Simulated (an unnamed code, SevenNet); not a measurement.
**Cu2ZnSnS4 (I-4, No. 82): properties by level of theory**

```json
[
 {"level (code)": "SevenNet-l3i5", "lattice constant a (Å)": "5.463", "lattice parameter c (Å)": "10.929"},
 {"level (code)": "LDA (unnamed code)", "lattice constant a (Å)": "5.318", "lattice parameter c (Å)": "10.638"},
 {"level (code)": "PBE (unnamed code)", "lattice constant a (Å)": "5.468", "lattice parameter c (Å)": "10.936"},
 {"level (code)": "PBEsol (unnamed code)", "lattice constant a (Å)": "5.374", "lattice parameter c (Å)": "10.755"},
 {"level (code)": "PBE-D3(BJ) (unnamed code)", "lattice constant a (Å)": "5.394", "lattice parameter c (Å)": "…"},
 {"level (code)": "r²SCAN+rVV10 (unnamed code)", "lattice constant a (Å)": "5.391", "lattice parameter c (Å)": "10.779"}
]
```

Problem. What belongs in the gaps?

Solution. 
- PBE-D3(BJ) (unnamed code), lattice parameter c (Å): 10.790

The unnamed code's density-functional and Hartree–Fock values are scalar-relativistic unless marked +SOC, with PAW data made under PBE.

Static lattice: no zero-point or thermal effects.
